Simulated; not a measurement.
The input, for the program:

```yaml
crystal:
  periodic: [false, false, false]
  atoms:
    - {symbol: Cl, position_ang: [-0.018140, -1.587552, 0.434566]}
    - {symbol: Ge, position_ang: [-0.018973, 0.522301, 1.243709]}
    - {symbol: Ga, position_ang: [0.028991, 0.263092, -1.516712]}
basis:
  gaussian: {orbitals: cc-pVDZ}
magnetization: {spin_polarized: false}
correlation: {method: ccsd_t, electrons: valence, diis_vectors: 1}
output: {forces: true}
```

```sh
$ dft run in.yaml --threads 1 --pin off --events-out ev --progress --plain --max-ram 2393MiB
```

Output:

```
847 factors; integrals over basis functions are off by at most 7.2e-4 eV
mean field evaluation 1: about -121309.7342 eV, gradient 9.8e0 eV
mean field evaluation 2: about -121309.7737 eV, gradient 9.9e0 eV
mean field evaluation 4: about -121310.2336 eV, gradient 1.2e0 eV
mean field evaluation 8: about -121310.2516 eV, gradient 9.7e-4 eV
mean field evaluation 16: about -121310.2489 eV, gradient 4.4e-1 eV
mean field evaluation 32: about -121308.6331 eV, gradient 1.4e-1 eV
mean field evaluation 64: about -121308.5845 eV, gradient 2.8e-1 eV
mean field -121310.25157242 eV, -4458.0695182447 hartree, gradient 7.6e-6 eV, S^2 0.000000; 3 other end points of the search recorded, 0 dependent functions left out; unrestricted orbitals would lower it
determinant -121310.25157242 eV, -4458.0695182447 hartree, with singles and doubles -121318.91834109 eV, -4458.3880161189 hartree
determinant -121308.63378464 eV, -4458.0100656403 hartree, with singles and doubles -121317.62295698 eV, -4458.3404116305 hartree
23 core orbitals not correlated: weight in the atoms' cores, before any rotation towards them, 1.000 or more for the frozen orbitals, at most 0.000 for the correlated occupied ones
reference -121310.25157242 eV, -4458.0695182447 hartree; 17, 17 occupied and 32, 32 virtual orbitals, 847 factors
second order -7.66239170 eV of doubles, -0.00000000 eV of singles
cycle   1  -8.66658849 eV  change    1.8e-4 eV  update   1.6e-3
cycle   2  -8.66692857 eV  change   -3.4e-4 eV  update   1.2e-3
cycle   3  -8.66635170 eV  change    5.8e-4 eV  update   5.7e-4
cycle   4  -8.66660443 eV  change   -2.5e-4 eV  update   2.5e-4
cycle   5  -8.66673572 eV  change   -1.3e-4 eV  update   1.5e-4
cycle   6  -8.66680258 eV  change   -6.7e-5 eV  update   1.0e-4
cycle   7  -8.66687931 eV  change   -7.7e-5 eV  update   7.3e-5
cycle   8  -8.66688184 eV  change   -2.5e-6 eV  update   4.8e-5
cycle   9  -8.66690302 eV  change   -2.1e-5 eV  update   3.1e-5
cycle  10  -8.66689345 eV  change    9.6e-6 eV  update   2.1e-5
cycle  11  -8.66690167 eV  change   -8.2e-6 eV  update   1.6e-5
cycle  12  -8.66689772 eV  change    4.0e-6 eV  update   1.1e-5
cycle  13  -8.66690382 eV  change   -6.1e-6 eV  update   7.7e-6
cycle  14  -8.66690133 eV  change    2.5e-6 eV  update   4.9e-6
cycle  15  -8.66690376 eV  change   -2.4e-6 eV  update   3.5e-6
cycle  16  -8.66690284 eV  change    9.2e-7 eV  update   2.5e-6
cycle  17  -8.66690427 eV  change   -1.4e-6 eV  update   1.9e-6
cycle  18  -8.66690366 eV  change    6.1e-7 eV  update   1.2e-6
cycle  19  -8.66690431 eV  change   -6.5e-7 eV  update   8.1e-7
cycle  20  -8.66690407 eV  change    2.4e-7 eV  update   5.8e-7
perturbative correction -0.32426387 eV, -0.0119164773 hartree
the calculation of the forces begins
Total energy: -121319.24274035 eV, -4458.3999375718 hartree
Atom 0 at    -0.018140    -1.587552     0.434566 Å, force    -0.001063    -0.623772    -0.166436 eV/Å
Atom 1 at    -0.018973     0.522301     1.243709 Å, force     0.000952     0.566782     0.151973 eV/Å
Atom 2 at     0.028991     0.263092    -1.516712 Å, force     0.000110     0.056990     0.014463 eV/Å
Dipole moment:     0.003063     0.333666    -0.049659 e Å
```

Forces (eV/Å):
```
Cl  -0.001 -0.624 -0.166
Ge   0.001  0.567  0.152
Ga   0.000  0.057  0.014
```

Ran on 1 thread of INTEL XEON PLATINUM 8581C, shared host: 9.5 s wall, 0.25 GiB peak host memory.

Hardware used: one thread of Intel Xeon Platinum 8581C. The machine was shared, and the program was a development build.
